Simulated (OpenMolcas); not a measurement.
# CH3NO (formaldoxime), step by step

Aim: a single-point energy (singlet CH3NO, HF/ANO-RCC-VDZP), then the vertical excitations (singlet CH3NO, CASSCF(6,6)/ANO-RCC-VDZP), then the vertical excitations (singlet CH3NO, CASPT2(6,6)/ANO-RCC-VDZP), then a single-point energy (doublet CH3NO+, CASPT2(5,6)/ANO-RCC-VDZP) of CH3NO. 

Program for the calculation: OpenMolcas 26.06.

**1. The molecule**

CH3NO: 6 atoms, total charge 0, spin state singlet. As SMILES, `C=NO`. Geometry: relaxed at GFN2-xTB. This is one conformer, not always the lowest.

Bond lengths: C1–N2 1.256 Å, N2–O3 1.388 Å, C1–H4 1.076 Å, C1–H5 1.086 Å, O3–H6 0.968 Å. Angles: C1–N2–O3 116.0°, N2–C1–H4 116.5°, N2–C1–H5 124.3°, N2–O3–H6 104.7°, H4–C1–H5 119.2°.

**2. The energy at HF/ANO-RCC-VDZP (DKH2, RICD fitting) (run 1)**

The input, step1.inp:

```
* CH3NO Hartree-Fock

&GATEWAY
  Coord
  6
  angstrom
  C       -0.646970       0.287100      -0.538110
  N       -0.049470      -0.553420       0.178870
  O        1.120090      -0.115520       0.784220
  H       -1.555160      -0.043500      -1.010430
  H       -0.304790       1.305140      -0.702260
  H        1.436290      -0.879800       1.287700
  Basis=ANO-RCC-VDZP
  Group=NoSym
  RICD

&SEWARD

&SCF
  PrOrbitals=1 1
```

On the command line:

```bash
export MOLCAS_MEM=1860
pymolcas step1.inp > step1.log
```

Output:

```text
--- Start Module: gateway ---
[...]
--- Stop Module: gateway /rc=_RC_ALL_IS_WELL_ ---
[...]
--- Start Module: seward ---
[...]
      Basis functions           57
--- Stop Module: seward /rc=_RC_ALL_IS_WELL_ ---
[...]
--- Start Module: scf ---
[...]
       Convergence after  11 Iterations
[...]
::    Total SCF energy                               -169.0022249761
[...]
      Total spin, S                                     0.0000000000
[...]
      Total electronic charge=   24.000000
      Total            charge=   -0.000000
[...]
      Dipole Moment (debye):
      Origin of the operator (angstrom)=    0.2006   -0.1281    0.1813
                   X= -5.0787E-01               Y=  2.0463E-01               Z= -4.1061E-01           Total=  6.8440E-01
      Quadrupole Moment (debye*angstrom):
[...]
--- Stop Module: scf /rc=_RC_ALL_IS_WELL_ ---
[...]
```

Wall time 4.8 s (1 thread of Arm Neoverse N1, shared host); peak memory 0.083 GiB.

**3. The vertical excitations at CASSCF(6,6)/ANO-RCC-VDZP (DKH2, RICD fitting, 3 states averaged) (run 2)**

The input, step2.input:

```
* CH3NO CASSCF

&gateway
  coord
  6
  angstrom
  C       -0.646970       0.287100      -0.538110
  N       -0.049470      -0.553420       0.178870
  O        1.120090      -0.115520       0.784220
  H       -1.555160      -0.043500      -1.010430
  H       -0.304790       1.305140      -0.702260
  H        1.436290      -0.879800       1.287700
  basis=ANO-RCC-VDZP
  group=NoSym
  ricd

&seward

&rasscf
  fileorb=$CurrDir/step1.ScfOrb
  spin=1
  nactel=6 0 0
  inactive=9
  ras2=6
  ciroot=3 3 1
  orblisting=Nothing
```

On the command line:

```bash
export MOLCAS_MEM=1860
pymolcas step2.input > step2.log
```

Output:

```text
--- Start Module: gateway ---
[...]
--- Stop Module: gateway /rc=_RC_ALL_IS_WELL_ ---
[...]
--- Start Module: seward ---
[...]
      Basis functions           57
--- Stop Module: seward /rc=_RC_ALL_IS_WELL_ ---
[...]
--- Start Module: rasscf ---
[...]
      Number of active orbitals                  6
[...]
      Spin quantum number                      0.0
[...]
      Active orbitals                            6
[...]
      Number of CSFs                           175
[...]
      Number of root(s) required                 3
[...]
      Convergence after 38 iterations
[...]
      printout of CI-coefficients larger than  0.05 for root  1
      energy=    -169.040420
      conf/sym  111111     Coeff  Weight
             1  222000  -0.96278 0.92695
             4  22u00d   0.11496 0.01322
            10  u2200d  -0.07902 0.00624
            16  220002   0.13532 0.01831
            28  u2d002  -0.12714 0.01617
            31  202020   0.06700 0.00449
[...]
      Natural orbitals and occupation numbers for root  1
      sym 1:   1.995109   1.981547   1.908612   0.000125   0.017544   0.097064
      Natural orbitals and occupation numbers for root  2
      sym 1:   1.997151   1.007134   1.990257   0.008615   0.002395   0.994449
      Natural orbitals and occupation numbers for root  3
      sym 1:   1.927284   1.960736   1.015896   0.991841   0.027090   0.077155
      ************************************************************************************************************************
      *                                                    Final results                                                     *
[...]
::    RASSCF root number  1 Total energy:   -169.04041967
::    RASSCF root number  2 Total energy:   -168.79127373
::    RASSCF root number  3 Total energy:   -168.77132709
[...]
      Total electronic charge=   24.000000
      Total            charge=   -0.000000
[...]
      Dipole Moment (debye):
      Origin of the operator (angstrom)=    0.2006   -0.1281    0.1813
                   X= -4.5330E+00               Y=  3.9973E+00               Z= -4.5345E+00           Total=  7.5556E+00
      Quadrupole Moment (debye*angstrom):
[...]
--- Stop Module: rasscf /rc=_RC_ALL_IS_WELL_ ---
[...]
```

Wall time 11 s (1 thread of Arm Neoverse N1, shared host); peak memory 0.083 GiB.

The roots found:

```csv
excited state,energy (eV)
1,6.780
2,7.322
```

Run 3 isn't shown in full; the table further down has it.

**4. The doublet cation: a single-point energy at CASPT2(5,6)/ANO-RCC-VDZP (DKH2, RICD fitting, ipea shift 0.25 Eh, pt2 variant SS) (run 4)**

The input, step4.inp:

```
>>> EXPORT MOLCAS_PRINT=2

&GATEWAY
  Coord
  6
  angstrom
  C       -0.646970       0.287100      -0.538110
  N       -0.049470      -0.553420       0.178870
  O        1.120090      -0.115520       0.784220
  H       -1.555160      -0.043500      -1.010430
  H       -0.304790       1.305140      -0.702260
  H        1.436290      -0.879800       1.287700
  Basis=ANO-RCC-VDZP
  Group=NoSym
  RICD

&SEWARD

&RASSCF
  FileOrb=$CurrDir/step2.RasOrb
  Spin=2
  Nactel=5 0 0
  Inactive=9
  Ras2=6
  OrbListing=Nothing

&CASPT2
  Imaginary=0.2

&RASSI
  NrOfJobIphs=1 all
  IphNames
  JOBMIX
  EJob
```

On the command line:

```bash
export MOLCAS_MEM=1860
pymolcas step4.inp > step4.log
```

Output:

```text
--- Start Module: gateway ---
[...]
--- Stop Module: gateway /rc=_RC_ALL_IS_WELL_ ---
[...]
      Basis functions           57
[...]
      Number of active orbitals                  6
[...]
      Spin quantum number                      0.5
[...]
      Active orbitals                            6
[...]
      Number of CSFs                           210
[...]
      Number of root(s) required                 1
[...]
      Convergence after 31 iterations
[...]
      printout of CI-coefficients larger than  0.05 for root  1
      energy=    -168.733586
      conf/sym  111111     Coeff  Weight
             1  22u000  -0.96706 0.93521
            12  u2d00u  -0.08358 0.00699
            17  ud20u0   0.08224 0.00676
            27  u2u00d  -0.05151 0.00265
            29  uu20d0   0.09663 0.00934
            48  u20002   0.05158 0.00266
[...]
      Natural orbitals and occupation numbers for root  1
      sym 1:   1.937653   1.950360   1.011359   0.009110   0.050093   0.041424
      ************************************************************************************************************************
      *                                                    Final results                                                     *
[...]
::    RASSCF root number  1 Total energy:   -168.73358565
[...]
      Total electronic charge=   23.000000
      Total            charge=    1.000000
[...]
      Dipole Moment (debye):
      Origin of the operator (angstrom)=    0.2006   -0.1281    0.1813
                   X= -1.7976E-01               Y=  5.6736E-01               Z= -3.3290E-01           Total=  6.8194E-01
      Center of Charge (angstrom)
[...]
--- Start Module: caspt2 ---
[...]
      E2 (Variational):          -0.3780614776
      Total energy:            -169.1116471309
[...]
      Reference weight:           0.90021
[...]
::    CASPT2 Root  1     Total energy:   -169.11164713
[...]
--- Stop Module: caspt2 /rc=_RC_ALL_IS_WELL_ ---
[...]
--- Start Module: rassi ---
[...]
 ###    WARNING: EJOB used when HEFF is available, possible                  ###
 ###    extra interaction between states is ignored!                         ###
 ###############################################################################
[...]
::    RASSI State    1     Total energy:    -169.11164713088132
[...]
  SPIN-FREE ENERGIES:
  (Shifted by EMIN (a.u.) =       -169.1116471309)
 SF State       Relative EMIN(au)   Rel lowest level(eV)    D:o, cm**(-1)
     1             0.0000000000        0.0000000000              0.0000
[...]
--- Stop Module: rassi /rc=_RC_ALL_IS_WELL_ ---
[...]
```

Run time: 10 s. Hardware: 1 thread of Arm Neoverse N1, shared host; peak memory 0.083 GiB.

**5. All runs side by side**

```csv
run,level,task,active rule,partner,energy (Eh),dipole moment (D) of the reference,wall time
1,"HF/ANO-RCC-VDZP (DKH2, RICD fitting)",energy,–,base,-169.002225,0.68,4.8 s
2,"CASSCF(6,6)/ANO-RCC-VDZP (DKH2, RICD fitting, 3 states averaged)",excited,frontier window,base,-169.040420,0.31,11 s
3,"CASPT2(6,6)/ANO-RCC-VDZP (DKH2, RICD fitting, ipea shift 0.25 Eh, pt2 variant MS, 3 states averaged)",excited,frontier window,base,-169.503358,0.31,9 s
4,"CASPT2(5,6)/ANO-RCC-VDZP (DKH2, RICD fitting, ipea shift 0.25 Eh, pt2 variant SS)",energy,frontier window,cation,-169.111647,–,10 s
```

**6. What came out**

| quantity | value |
| --- | --- |
| doublet cation: total energy | -169.11165 Eh |

All runs together took 35 s, the longest 11 s.
